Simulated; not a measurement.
**hcp Hf: surface energy of the (0001) face by level of theory**

No measured value is used here.

| level (code) | value (J/m²) |
|---|---|
| LDA | 1.96 |
| PBE | 1.73 |
| PBEsol | ? |
| r²SCAN | 1.95 |
| HSE06 | 1.99 |

**Question.** What belongs in the gaps?

**Answer.** 
- PBEsol, value (J/m²): 1.90

Density-functional levels without +SOC have no spin–orbit coupling. Computed faces are unreconstructed. HSE06: exact exchange on metals is sensitive to the k mesh and can open a false gap. Values are at the level's own equilibrium cell; HSE06 at the r²SCAN cell. The HSE06 slab has four layers and the others six, so small differences between HSE06 and the other levels may come from slab thickness. The program's density-functional and Hartree–Fock values are scalar-relativistic unless marked +SOC, with PAW data made under PBE.
